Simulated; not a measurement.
Input:

Input:
```yaml
crystal:
  periodic: [false, false, false]
  atoms:
    - {symbol: C, position_ang: [0.00319266, 0.00643257, 0.66040383]}
    - {symbol: C, position_ang: [-0.00319266, -0.00643257, -0.66040383]}
    - {symbol: F, position_ang: [0.02490825, 1.11427502, 1.37583632]}
    - {symbol: F, position_ang: [-0.01150102, -1.08726216, 1.39745609]}
    - {symbol: F, position_ang: [0.01150102, 1.08726216, -1.39745609]}
    - {symbol: F, position_ang: [-0.02490825, -1.11427502, -1.37583632]}
basis:
  gaussian:
    orbitals: def2-TZVPD
hamiltonian:
  xc: {name: wB97M-V}
magnetization: {spin_polarized: true, initial_magnetization: 2}
```

Q: Which total energy does the run end on?

A: -475.43957 Eh (wB97M-V/def2-TZVPD), for the unrestricted triplet of C2F4 (⟨S²⟩ = 2.005) held at the planar geometry given; the molecule's ground state is a singlet. The basis has 234 functions.
